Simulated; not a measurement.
Input (wB97M-V/def2-TZVPD):

Input:
```yaml
crystal:
  periodic: [false, false, false]
  atoms:
    - {symbol: C, position_ang: [0.13024566, 0.85108141, -0.45470947]}
    - {symbol: O, position_ang: [-0.00376065, -0.00303305, 0.86250643]}
    - {symbol: C, position_ang: [0.02493219, -0.64005001, -0.38613383]}
    - {symbol: H, position_ang: [-0.92028812, 1.20080584, -0.62002850]}
    - {symbol: H, position_ang: [-0.89689779, -1.18874982, -0.64519838]}
    - {symbol: H, position_ang: [0.91620393, -1.25398011, -0.58976473]}
basis:
  gaussian:
    orbitals: def2-TZVPD
hamiltonian:
  xc: {name: wB97M-V}
total_charge: -1
output: {forces: true}
```

End of the output:

```
integrals: 0.05 GiB planned
685 factors; their error is unknown
integrals: 0.08 GiB planned
254 factors; integrals over basis functions are off by at most 1.8e-5 eV
mean field: 0.61 GiB planned
mean field evaluation 1: about -4165.7806 eV, gradient 2.1e1 eV
mean field evaluation 2: about -4166.1814 eV, gradient 2.0e1 eV
mean field evaluation 4: about -4166.8986 eV, gradient 1.4e0 eV
mean field evaluation 8: about -4166.9127 eV, gradient 5.5e-2 eV
mean field evaluation 16: about -4166.8980 eV, gradient 7.7e-4 eV
mean field -4166.89802185 eV, -153.1306778781 hartree, gradient 6.2e-5 eV, S^2 0.000000; 0 other end points of the search recorded, 0 dependent functions left out
the calculation of the forces begins
reference -4166.89807377 eV, -153.1306797861 hartree; 12, 12 occupied and 129, 129 virtual orbitals, 685 factors
Total energy: -4166.89807377 eV, -153.1306797861 hartree
Atom 0 at     0.130246     0.851081    -0.454709 Å, force    -0.196207    -0.255098     0.217449 eV/Å
Atom 1 at    -0.003761    -0.003033     0.862506 Å, force     0.015883     0.166425    -0.255612 eV/Å
Atom 2 at     0.024932    -0.640050    -0.386134 Å, force     0.025000    -0.027540    -0.109097 eV/Å
Atom 3 at    -0.920288     1.200806    -0.620028 Å, force     0.159782    -0.058327     0.050837 eV/Å
Atom 4 at    -0.896898    -1.188750    -0.645198 Å, force     0.057031     0.088746     0.041065 eV/Å
Atom 5 at     0.916204    -1.253980    -0.589765 Å, force    -0.061489     0.085794     0.055358 eV/Å
Dipole moment:    -0.335211    -0.670566    -0.017868 e Å
```
